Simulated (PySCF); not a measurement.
Screening by computed properties: pick the candidate that meets the target.

All species are isolated and taken at one optimised geometry, non-relativistic unless stated. Electronic properties by PySCF.

The conformers computed, where there is a choice (atom-mapped SMILES and torsion angles):
- `[CH2:1]=[CH:2][C:3]([F:4])([F:5])[F:6]`: C1–C2–C3–F4 0°
- `[CH3:1][N:2]([CH3:3])[CH:4]=[O:5]`: C1–N2–C4–O5 180°
- `[CH3:1][S:2][c:3]1[n:4][c:5]2[cH:6][cH:7][cH:8][cH:9][c:10]2[s:11]1`: C1–S2–C3–N4 0°
- `[CH3:1][CH2:2][P@:3](=[O:4])([OH:5])[C:6]([F:7])([F:8])[C:9]([F:10])([F:11])[F:12]`: C1–C2–P3–O4 58°, C2–P3–C6–F7 152°, P3–C6–C9–F10 44°, H–O5–P3–C2 150°
- `[CH3:1][CH2:2][C:3]1=[C:4]([Cl:5])[CH2:6]1`: C1–C2–C3–C4 0°
- `[CH:1]#[C:2][CH2:3][Si@:4]1([F:5])[CH2:6][C@@H:7]([C:8]#[N:9])[CH2:10]1`: C2–C3–Si4–F5 180°
- `[CH2:1]=[N:2][c:3]1[cH:4][cH:5][cH:6][cH:7][c:8]1[NH:9][SiH3:10]`: C1–N2–C3–C4 1°, C7–C8–N9–Si10 179°

(1) Wanted: HOMO energy between -8.7 eV and -7.6 eV (PBE0/pcSseg-1) and dipole moment above 3.6 D (PBE0/pcSseg-1), at GFN2-xTB geometries. Which candidate meets both?
A. `CN(C)C=O`
B. `CSc1nc2ccccc2s1`
C. `CCC1=C(Cl)C1`
D. `CC[P@](=O)(O)C(F)(F)C(F)(F)F`
E. `C=CC(F)(F)F`
F. `C#CC[Si@]1(F)C[C@@H](C#N)C1`

(2) Wanted: smallest rotational constant between 0.5 GHz and 0.64 GHz (GFN2-xTB) and HOMO–LUMO gap above 6 eV (PBE0/pcSseg-1), at GFN2-xTB geometries. Which candidate meets both?
A. `CCC1=C(Cl)C1`
B. `CSC1=NC2=CC=CC=C2S1`
C. `C=CC(F)(F)F`
D. `C=Nc1ccccc1N[SiH3]`
E. `FC(F)(C(F)(F)[P@@](O)(CC)=O)F`

Answers

(1) F. Computed values:
```csv
species,HOMO energy,dipole moment
C=CC(F)(F)F,-8.88 eV,2.51 D
CC[P@](=O)(O)C(F)(F)C(F)(F)F,-8.54 eV,3.03 D
C#CC[Si@]1(F)C[C@@H](C#N)C1,-8.03 eV,4.56 D
CN(C)C=O,-7.08 eV,4.13 D
CCC1=C(Cl)C1,-6.81 eV,1.72 D
CSc1nc2ccccc2s1,-6.40 eV,0.69 D
```

(2) E. Computed values:
```csv
species,smallest rotational constant,HOMO–LUMO gap
CSC1=NC2=CC=CC=C2S1,0.441 GHz,5.41 eV
FC(F)(C(F)(F)[P@@](O)(CC)=O)F,0.597 GHz,8.97 eV
C=Nc1ccccc1N[SiH3],0.679 GHz,4.08 eV
CCC1=C(Cl)C1,1.318 GHz,7.18 eV
C=CC(F)(F)F,2.867 GHz,8.06 eV
```

Timing: 7 timed runs behind this (PBE0/pcSseg-1 NMR shielding; inputs of 9 to 20 atoms) took 5.1 s to 2 min of wall time each (median 66 s), on one thread of various Arm Neoverse and Intel Xeon processors (where recorded). Some hosts were shared with other jobs, which can slow a run.
